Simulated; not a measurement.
# Si2P (sextet): from Hartree-Fock to the top rungs, cc-pVDZ

The task here is to estimate one member of a computed series from the others.

Method: cc-pVDZ, core rule «outside noble gas», up to 15 orbitals frozen; program: unnamed code, Gaussian basis.

To be run: UHF; CCSD(T) on ROHF; CCSD(T) on UHF; BCCD(T) on ROHF; CISD; CCSDT(Q) on ROHF; CCSDT(Q) on UHF; CASSCF and MRCISD+Q, 11 electrons in 11 orbitals; CASSCF and MRCISD+Q(relaxed), 11 electrons in 11 orbitals; CASSCF and NEVPT2, 11 electrons in 11 orbitals.

25 further runs of the same task are left out: 2 for a known fault of the program, 11 that didn't finish, 12 set aside as unsound or not needed.

## The system

The geometry is a PBE0/def2-TZVP stationary point (not a proven minimum) of the parent state, kept for this charge and spin.

3 atoms, charge 0, spin multiplicity 6.

Atoms are counted from 1 here; the program's logs count them from 0.

Bond lengths: Si1–P2 2.159 Å, P2–Si3 2.159 Å. Angles: Si1–P2–Si3 180.0°.

Geometry (Å):

```
Si    0.00000    0.00000    2.15950
P     0.00000    0.00000    0.00000
Si    0.00000    0.00000   -2.15950
```

The first run:

Contents of in.yaml:

```yaml
crystal:
  periodic: [false, false, false]
  atoms:
    - {symbol: Si, position_ang: [0.000000, 0.000000, 2.159500]}
    - {symbol: P, position_ang: [0.000000, 0.000000, 0.000000]}
    - {symbol: Si, position_ang: [0.000000, 0.000000, -2.159500]}
basis:
  gaussian: {orbitals: cc-pVDZ}
magnetization: {spin_polarized: true, initial_magnetization: 5}
hamiltonian: {xc: hf}
output: {orbitals: {seedname: orbitals}}
```

The run is started by

```
dft run in.yaml --threads 1 --pin off --events-out ev --progress --plain --max-ram 2393MiB
```

Steps of the session up to this table: UHF; CCSD(T) on ROHF; CCSD(T) on UHF; BCCD(T) on ROHF; CISD; CCSDT(Q) on ROHF; CCSDT(Q) on UHF; CASSCF and MRCISD+Q, 11 electrons in 11 orbitals; CASSCF and MRCISD+Q(relaxed), 11 electrons in 11 orbitals; CASSCF and NEVPT2, 11 electrons in 11 orbitals.

One of the session's tables, all rows but one given; the rest of the session is left out.

| method | from RCCSDT(Q) (kcal/mol) |
| --- | --- |
| RMP2 | +35.92 |
| UMP2 | +45.18 |
| CISD | +38.90 |
| RCCSD | +18.51 |
| UCCSD | +17.69 |
| RCCSD(T) | +7.02 |
| UCCSD(T) | +7.31 |
| BCCD(T) | +7.16 |
| RCCSDT | +3.40 |
| UCCSDT | +3.19 |
| RCCSDT(Q) | 0 |
| UCCSDT(Q) | +0.07 |
| CASSCF valence | +134.10 |
| NEVPT2 valence | +27.31 |
| MRCISD valence | ? |
| MRCISD+Q valence | +1.51 |
| MRCISD+Q(relaxed) valence | +0.49 |

Q: Estimate the row for MRCISD valence from the others.

As computed: from RCCSDT(Q) (kcal/mol): +16.23. In the column «from RCCSDT(Q) (kcal/mol)» it lies between UCCSD(T) (+7.31) and UCCSD (+17.69).

Among the levels timed on like hardware and quicker than the yardstick, those that no quicker one beats, quickest first: NEVPT2 valence (13 s, +27.31 kcal/mol); MRCISD+Q valence (19 s, +1.51 kcal/mol); MRCISD+Q(relaxed) valence (22 s, +0.49 kcal/mol); UCCSDT(Q) (64 s, +0.07 kcal/mol).

Left out of the table: ROHF, UHF (another determinant or state than the rows shown).

Limits of these values: The report flags that the cluster equations may have other roots. The program flags RCCSD(T), UCCSD(T), BCCD(T), RCCSDT(Q), UCCSDT(Q) as in doubt, so the zero of the table is itself unsure. Warnings: spin contamination; coupled cluster took another determinant than the lowest. Restricted and unrestricted rows rest on different reference determinants; where their highest levels disagree by more than a few hundredths of an eV, they describe different states and don't form one ladder. Warnings in the runs' records: large difference, other roots.

Cost: 10 timed runs behind this (inputs of 3 atoms) took 3.3 to 70 s of wall time each (median 26 s), on one thread of Arm Neoverse V2. For example: BCCD(T)/cc-pVDZ, 26 s; CCSD(T)/cc-pVDZ (2 runs), 26 to 28 s each; CCSDT(Q)/cc-pVDZ (2 runs), 64 to 70 s each. The times give a sense of scale, and aren't a controlled comparison. The hosts were shared, so the times are rough. The program was a development build.
